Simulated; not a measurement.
**CH4OSi: composite energy at a relaxed geometry from a Python script**

A script is to give a composite energy at a relaxed geometry; the system is CH4OSi.

Program: an electronic-structure code through its Python package. The levels of theory stand in the script. These are calculated values, not measurements.

## 1. Starting point

Bond lengths: C1–O2 1.379 Å, O2–Si3 1.633 Å, C1–H4 1.085 Å, C1–H5 1.086 Å, C1–H6 1.132 Å, Si3–H7 1.524 Å. Angles: C1–O2–Si3 117.1°, O2–C1–H4 109.5°, O2–C1–H5 116.0°, O2–C1–H6 113.4°, H4–C1–H5 103.5°, H4–C1–H6 102.4°, H5–C1–H6 110.6°, O2–Si3–H7 110.6°.

The script holds or builds the structure itself.

## 2. The code

ch4osi_composite.py

```python
"""Relax CH4OSi cheaply, then refine its energy."""

import itertools

import dft as az
from ase.data import atomic_numbers, covalent_radii
import numpy as np

BASIS = "def2-SVP"
XC = "B3LYP"


def main() -> None:
    geometry_ang = [
        ("C", [-0.5086, 0.365, -0.3765]),
        ("O", [-0.5671, -0.7822, 0.3866]),
        ("Si", [0.7711, -1.1811, 1.233]),
        ("H", [-1.4643, 0.523, -0.8656]),
        ("H", [0.1994, 0.354, -1.1994]),
        ("H", [-0.3912, 1.3086, 0.2381]),
        ("H", [2.0218, -0.6554, 0.5381]),
    ]
    geometry = az.Crystal.molecule()
    for symbol, xyz in geometry_ang:
        geometry = geometry.atom(symbol, xyz)

    job = geometry.calculation().basis(gaussian=BASIS).functional(XC)
    symbols = [site.symbol for site in geometry.cartesian_sites]
    start = np.array([site.position_ang for site in geometry.cartesian_sites], dtype=float)
    rep = job.relax(force_tolerance=0.01).run(threads=1, backend="cpu").report
    end = np.array(rep["positions_ang"])
    # pairs closer than 1.2 times the sum of covalent radii, before or after
    radius = [covalent_radii[atomic_numbers[s]] for s in symbols]
    span = lambda where, i, j: np.linalg.norm(where[i] - where[j])
    bonded = [(i, j) for i, j in itertools.combinations(range(len(symbols)), 2) if min(span(start, i, j), span(end, i, j)) < 1.2 * (radius[i] + radius[j])]
    print("pair        before    after (A)")
    for i, j in bonded:
        print(f"{symbols[i]}{i}-{symbols[j]}{j}".ljust(10), f"{span(start, i, j):8.4f} {span(end, i, j):8.4f}")
    for first, second in list(itertools.combinations(bonded, 2)):
        shared = set(first) & set(second)
        if shared and symbols[(j := shared.pop())] != "H":
            i, k = sorted((set(first) | set(second)) - {j})
            u, v = end[i] - end[j], end[k] - end[j]
            angle = np.degrees(np.arccos(np.clip(u @ v / np.linalg.norm(u) / np.linalg.norm(v), -1, 1)))
            print(f"final angle {symbols[i]}{i}-{symbols[j]}{j}-{symbols[k]}{k}: {angle:.2f} deg")

    minimum = az.Crystal.molecule()
    for symbol, place in zip(symbols, end):
        minimum = minimum.atom(symbol, place.tolist())
    at_minimum = minimum.calculation()
    # MP2 extrapolated to the basis limit, plus the small-basis difference CCSD(T) - MP2
    level = lambda method, basis: at_minimum.basis(gaussian=basis).correlation(method).run(threads=1, backend="cpu").report
    small, large, cluster = level("mp2", "cc-pVDZ"), level("mp2", "cc-pVTZ"), level("ccsd_t", "cc-pVDZ")
    corr = lambda each: (each["free_energy_ev"] - each["reference_energy_ev"]) / 27.211386246
    mp2_limit = (27 * corr(large) - 8 * corr(small)) / 19
    pieces = {"HF / cc-pVTZ": large["reference_energy_ev"] / 27.211386246, "MP2 correlation, DZ-TZ limit": mp2_limit, "CCSD(T) - MP2 / cc-pVDZ": corr(cluster) - corr(small)}
    for name, value in pieces.items():
        print(f"{name:32s} {value:14.6f} Ha")
    print(f"{'sum':32s} {sum(pieces.values()):14.6f} Ha")
    print("T1 diagnostic", round(cluster["correlation"]["coupled_cluster"]["t1_diagnostic"], 4))


if __name__ == "__main__":
    main()
```

## 3. What the engine is handed

The package turns the script's settings into the engine's input (first run):

```yaml
crystal:
  periodic: [false, false, false]
  atoms:
    - { symbol: C, position_ang: [-0.5086, 0.365, -0.3765] }
    - { symbol: O, position_ang: [-0.5671, -0.7822, 0.3866] }
    - { symbol: Si, position_ang: [0.7711, -1.1811, 1.233] }
    - { symbol: H, position_ang: [-1.4643, 0.523, -0.8656] }
    - { symbol: H, position_ang: [0.1994, 0.354, -1.1994] }
    - { symbol: H, position_ang: [-0.3912, 1.3086, 0.2381] }
    - { symbol: H, position_ang: [2.0218, -0.6554, 0.5381] }
basis:
  gaussian:
    orbitals: def2-SVP
hamiltonian:
  xc: b3lyp
relax:
  f_tol: 0.01
```

## 4. Launch

Launch:

```console
$ python ch4osi_composite.py
```

The program printed:

```text
pair        before    after (A)
C0-O1        1.3791   1.4116
C0-H3        1.0851   1.1029
C0-H4        1.0856   1.1055
C0-H5        1.1322   1.1029
O1-Si2       1.6329   1.6657
Si2-H6       1.5243   1.5597
final angle O1-C0-H3: 109.58 deg
final angle O1-C0-H4: 111.64 deg
final angle O1-C0-H5: 109.59 deg
final angle C0-O1-Si2: 132.20 deg
final angle H3-C0-H4: 109.03 deg
final angle H3-C0-H5: 107.90 deg
final angle H4-C0-H5: 109.02 deg
final angle O1-Si2-H6: 97.21 deg
HF / cc-pVTZ                        -404.024093 Ha
MP2 correlation, DZ-TZ limit          -0.562533 Ha
CCSD(T) - MP2 / cc-pVDZ               -0.050888 Ha
sum                                 -404.637514 Ha
T1 diagnostic 0.0174
```

Wall time 41 s (1 thread of Arm Neoverse N1, shared host); peak memory 0.31 GiB.

## 5. The relaxation of run 0, step by step

Step by step:

```csv
step,E - E(step 1) (eV),largest force component (eV/Å)
1,0.0000,2.3337
2,-0.3964,0.8674
3,-0.4654,0.5314
4,-0.5041,0.1315
5,-0.5069,0.3050
6,-0.5342,0.0862
7,-0.5379,0.0644
8,-0.5384,0.1125
9,-0.5389,0.0058
```

Step 1 is the start.

Before: Bond lengths: C1–O2 1.379 Å, O2–Si3 1.633 Å, C1–H4 1.085 Å, C1–H5 1.086 Å, C1–H6 1.132 Å, Si3–H7 1.524 Å. Angles: C1–O2–Si3 117.1°, O2–C1–H4 109.5°, O2–C1–H5 116.0°, O2–C1–H6 113.4°, H4–C1–H5 103.5°, H4–C1–H6 102.4°, H5–C1–H6 110.6°, O2–Si3–H7 110.6°.

After: Bond lengths: C1–O2 1.412 Å, O2–Si3 1.666 Å, C1–H4 1.103 Å, C1–H5 1.106 Å, C1–H6 1.103 Å, Si3–H7 1.560 Å. Angles: C1–O2–Si3 132.2°, O2–C1–H4 109.6°, O2–C1–H5 111.6°, O2–C1–H6 109.6°, H4–C1–H5 109.0°, H4–C1–H6 107.9°, H5–C1–H6 109.0°, O2–Si3–H7 97.2°.

Run 0 is this relaxation; the runs after it count from 1.

## 6. The runs side by side

From the records of these 3 runs:

| run | basis | method | energy (eV) | iterations in all | CPU time (s) |
| --- | --- | --- | --- | --- | --- |
| 1 | cc-pVDZ | mp2 | -11003.7764 | 15 | 0.94 |
| 2 | cc-pVTZ | mp2 | -11008.1631 | 15 | 4.2 |
| 3 | cc-pVDZ | ccsd_t | -11005.1611 | 21 | 3.1 |

## 7. Results

| quantity | value |
| --- | --- |
| T1 diagnostic | 0.0174 |
| composite energy | -404.637514 Ha |
| runs compared | 3 |

What this shows: The dearest, run 2, took some 4.5 times as long as run 1. A T1 diagnostic under about 0.02 supports a single-reference treatment, as here. Run 0: After 8 moves the largest shift is 0.493 Å, of atom 2 (O). The sum leaves out core correlation, relativity, the Hartree-Fock basis error and zero-point energy; a DZ-TZ extrapolation is rough. b3lyp holds the VWN-RPA fit, as in Gaussian; the form of ORCA and Turbomole is b3lyp5. Inner cores stay frozen, so this is valence correlation. For Al to Cl the sets with a tight d function, cc-pV(X+d)Z, are usual. An extrapolation from small basis sets is rough.
